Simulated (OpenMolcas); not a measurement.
# triplet NOF: a chain of runs, part 2 of 2

OpenMolcas 26.06. Earlier steps stand in the parts before.

**5. A single-point energy at SC-NEVPT2(4,4)/STO-3G (run 4)**

File input.xyz:

```xyz
3

O      0.881240     0.243070     0.511850
N      0.147270    -0.481640     0.029090
F     -1.028520     0.238580    -0.540950
```

File step4.input:

```
* FNO NEVPT2

&GATEWAY
 BasLib = $CurrDir
 Coord = input.xyz
 Basis = STO-3G
 Group = NoSym

&SEWARD

&RASSCF
 FileOrb = $CurrDir/step2.RasOrb
 Spin = 3
 Nactel = 4 0 0
 Inactive = 10
 Ras2 = 4
 OrbListing = Nothing
 OrbAppear = Compact

&CASPT2
 SC-NEVPT2
 Frozen = 3
```

The basis set STO-3G is read from a file made from the Basis Set Exchange's data (not shown).

On the command line:

```bash
$ export MOLCAS_MEM=1860
$ pymolcas step4.input > step4.log
```

The program printed (excerpt; [...] marks lines left out):

```text
--- Start Module: gateway ---
[...]
--- Stop Module: gateway /rc=_RC_ALL_IS_WELL_ ---
[...]
      Basis functions           15
[...]
--- Start Module: rasscf ---
[...]
      Number of active orbitals                  4
[...]
      Spin quantum number                      1.0
[...]
      Active orbitals                            4
[...]
      Number of CSFs                            15
[...]
      Number of root(s) required                 1
[...]
      Convergence after  4 iterations
[...]
      printout of CI-coefficients larger than  0.05 for root  1
      energy=    -225.508012
      conf/sym  1111     Coeff  Weight
             1  2uu0  -0.96773 0.93651
             6  uduu   0.17715 0.03138
             9  uudu   0.07253 0.00526
            10  uuud  -0.08302 0.00689
            15  0uu2   0.13016 0.01694
      Natural orbitals and occupation numbers for root  1
      sym 1:   1.918695   0.999260   1.000000   0.082045
      ************************************************************************************************************************
      *                                                    Final results                                                     *
[...]
::    RASSCF root number  1 Total energy:   -225.50801164
[...]
      Total electronic charge=   24.000000
      Total            charge=   -0.000000
[...]
      Dipole Moment (debye):
      Origin of the operator (angstrom)=   -0.0690    0.0342   -0.0343
                   X= -9.8459E-02               Y=  5.6205E-01               Z=  6.4892E-03           Total=  5.7064E-01
      Quadrupole Moment (debye*angstrom):
[...]
--- Stop Module: rasscf /rc=_RC_ALL_IS_WELL_ ---
--- Start Module: caspt2 ---
[...]
 ###    WARNING: User changed nr of frozen orbitals.                         ###
 ###############################################################################
[...]
      E2 (Variational):          -0.0652336959
[...]
      E2 (Variational):          -0.0647283010
      Total energy:            -225.5727399458
[...]
      Reference weight:           0.97336
[...]
::    SC-NEVPT2 Root  1     Total energy:   -225.57273995
[...]
--- Stop Module: caspt2 /rc=_RC_ALL_IS_WELL_ ---
[...]
```

Wall time 1.8 s (1 thread of Arm Neoverse V1, shared host); peak memory 0.37 GiB.

**6. The energy at MRCI(4,4)/STO-3G (run 5)**

input.xyz is that of step 5.

File step5.input:

```
&GATEWAY
 BasLib = $CurrDir
 Coord = input.xyz
 Basis = STO-3G
 Group = NoSym

&SEWARD

&RASSCF
 FileOrb = $CurrDir/step2.RasOrb
 Spin = 3
 Nactel = 4 0 0
 Inactive = 10
 Ras2 = 4
 OrbListing = Nothing
 OrbAppear = Compact

&MOTRA
 LumOrb
 Frozen = 3

&GUGA
 Electrons = 18
 Spin = 3
 Inactive = 7
 Active = 4
 CIAll = 1

&MRCI
 SDCI
```

The basis set STO-3G is read from a file made from the Basis Set Exchange's data (not shown).

On the command line:

```bash
$ export MOLCAS_MEM=1860
$ pymolcas step5.input > step5.log
```

The program printed (excerpt; [...] marks lines left out):

```text
--- Start Module: gateway ---
[...]
--- Stop Module: gateway /rc=_RC_ALL_IS_WELL_ ---
[...]
      Basis functions           15
[...]
      Number of active orbitals                  4
[...]
      Spin quantum number                      1.0
[...]
      Active orbitals                            4
[...]
      Number of CSFs                            15
[...]
      Number of root(s) required                 1
[...]
      Convergence after  4 iterations
[...]
      printout of CI-coefficients larger than  0.05 for root  1
      energy=    -225.508012
      conf/sym  1111     Coeff  Weight
             1  2uu0  -0.96773 0.93651
             6  uduu   0.17715 0.03138
             9  uudu   0.07253 0.00526
            10  uuud  -0.08302 0.00689
            15  0uu2   0.13016 0.01694
      Natural orbitals and occupation numbers for root  1
      sym 1:   1.918695   0.999260   1.000000   0.082045
      ************************************************************************************************************************
      *                                                    Final results                                                     *
[...]
::    RASSCF root number  1 Total energy:   -225.50801164
[...]
      Dipole Moment (debye):
      Origin of the operator (angstrom)=   -0.0690    0.0342   -0.0343
                   X= -9.8459E-02               Y=  5.6205E-01               Z=  6.4892E-03           Total=  5.7064E-01
      Quadrupole Moment (debye*angstrom):
[...]
      *** WARNING: Default frozen orbitals is overwritten by user input.
      *** Default values:   3
[...]
--- Start Module: guga ---
[...]
--- Stop Module: guga /rc=_RC_ALL_IS_WELL_ ---
--- Start Module: mrci ---
[...]
       (But an ACPF correction will be computed)
       USE THE DEFAULT ACPF G-VALUE GFAC=  0.11111111111111110
[...]
                      CI ENERGY:  -225.59564816
[...]
                ACPF CORRECTION:    -0.00723230
[...]
      Total electronic charge=   24.000000
      Total            charge=   -0.000000
[...]
     ACPF CORRECTION:     -0.00723230
[...]
  CI State   1     Total energy:   -225.59564816     QDav:     -0.00822114     QACPF:     -0.00723230
[...]
--- Stop Module: mrci /rc=_RC_ALL_IS_WELL_ ---
[...]
```

Wall time 3.9 s (1 thread of Arm Neoverse V1, shared host); peak memory 0.37 GiB.

**7. Results**

This closing draws on all 2 parts.

| quantity | value |
| --- | --- |
| run 1, UHF/STO-3G: total energy | -225.47196 Eh |
| run 1, UHF/STO-3G: dipole moment | 0.47 D |
| run 1, UHF/STO-3G: HOMO energy (highest over α and β) | -8.70 eV |
| run 1, UHF/STO-3G: LUMO energy (lowest over α and β) | 4.98 eV |
| run 1, UHF/STO-3G: ⟨S²⟩ | 2.110 |
| run 2, CASSCF(4,4)/STO-3G: total energy | -225.50801 Eh |
| run 2, CASSCF(4,4)/STO-3G: dipole moment (CASSCF density) | 0.57 D |
| run 4, SC-NEVPT2(4,4)/STO-3G: total energy | -225.57274 Eh |
| run 4, SC-NEVPT2(4,4)/STO-3G: dipole moment (CASSCF density) | 0.57 D |
| run 5, MRCI(4,4)/STO-3G: total energy | -225.59565 Eh |
| run 5, MRCI(4,4)/STO-3G: dipole moment (CASSCF density) | 0.57 D |
| run 3, CASPT2(4,4)/STO-3G | no result (crashed) |

⟨S²⟩ (run 1, UHF/STO-3G) is 2.11 where a pure triplet has 2.00: the reference is spin-contaminated. 1 of the 5 runs did not end normally.
